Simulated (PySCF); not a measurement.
From one molecule to another.

First species: Phosphaethyne, CHP.
Bonds: C1–P2 (triple). Hydrogens: H3 on C1.

Second species: C5H6O.
Numbering: `[CH3:1][c:2]1[cH:3][cH:4][o:5][cH:6]1` (hydrogens: H7, H8, H9 on C1; H10 on C3; H11 on C4; H12 on C6)

Levels: wB97X-D/def2-SVPD for dipole moment, HOMO energy, LUMO energy, HOMO–LUMO gap, static isotropic polarisability and electronic spatial extent ⟨r²⟩ about the centre of nuclear charge; TDDFT wB97X-D/def2-SVPD for lowest singlet excitation; TDA wB97X-D/def2-SVPD for lowest triplet excitation (Tamm–Dancoff); ΔSCF wB97X-D/def2-SVPD for vertical ionisation energy; PBE0-D3(BJ)/def2-SVP for smallest rotational constant. Geometries: PBE0-D3(BJ)/def2-SVP. Each structure is a single optimised conformer of the isolated species, non-relativistic unless stated; the electronic structure was computed with PySCF and density fitting.

Values for the first species:

```
Dipole moment                                                     : 0.45 D
HOMO energy                                                       : -9.97 eV
LUMO energy                                                       : 0.44 eV
HOMO–LUMO gap                                                     : 10.41 eV
Lowest singlet excitation                                         : 4.45 eV
Lowest triplet excitation (Tamm–Dancoff)                          : 3.46 eV
Static isotropic polarisability                                   : 33.8 au
Vertical ionisation energy                                        : 10.74 eV
Electronic spatial extent ⟨r²⟩ about the centre of nuclear charge : 93 bohr²
Smallest rotational constant                                      : 20.005 GHz
```

(1) Estimate the same properties for the second species, and the change in each.

Results:

(1) 
```json
{"property": "dipole moment", "first": "0.45 D", "second": "0.95 D", "second less first": "+0.50 D"}
{"property": "HOMO energy", "first": "-9.97 eV", "second": "-8.33 eV", "second less first": "+1.64 eV"}
{"property": "LUMO energy", "first": "0.44 eV", "second": "2.12 eV", "second less first": "+1.68 eV"}
{"property": "HOMO–LUMO gap", "first": "10.41 eV", "second": "10.45 eV", "second less first": "+0.04 eV"}
{"property": "lowest singlet excitation", "first": "4.45 eV", "second": "6.26 eV", "second less first": "+1.81 eV"}
{"property": "lowest triplet excitation (Tamm–Dancoff)", "first": "3.46 eV", "second": "4.16 eV", "second less first": "+0.70 eV"}
{"property": "static isotropic polarisability", "first": "33.8 au", "second": "59.7 au", "second less first": "+25.9 au"}
{"property": "vertical ionisation energy", "first": "10.74 eV", "second": "8.60 eV", "second less first": "-2.14 eV"}
{"property": "electronic spatial extent ⟨r²⟩ about the centre of nuclear charge", "first": "93 bohr²", "second": "513 bohr²", "second less first": "+420 bohr²"}
{"property": "smallest rotational constant", "first": "20.005 GHz", "second": "2.495 GHz", "second less first": "-17.510 GHz"}
```

On the first: The vertical singlet–triplet gap S1 − T1 is 0.99 eV (TDDFT singlet less Tamm–Dancoff triplet). The ΔSCF ionisation energy exceeds −ε(HOMO) by 0.77 eV with wB97X-D.

On the second: S1 lies 4.19 eV below the HOMO–LUMO gap; its leading configuration is HOMO→LUMO, weight 0.96. No computed singlet falls in the visible range (750 to 380 nm, 1.65 to 3.26 eV); S1 lies 3.00 eV above its blue end.

Wall-clock times with 3 to 12 atoms in the input: TDDFT wB97X-D/def2-SVPD (2 runs), 2.4 to 61 s each; PBE0-D3(BJ)/def2-SVP geometry optimisation (2 runs), 2.2 to 86 s each. They ran on one thread (processor not recorded). This isn't a like-for-like benchmark.
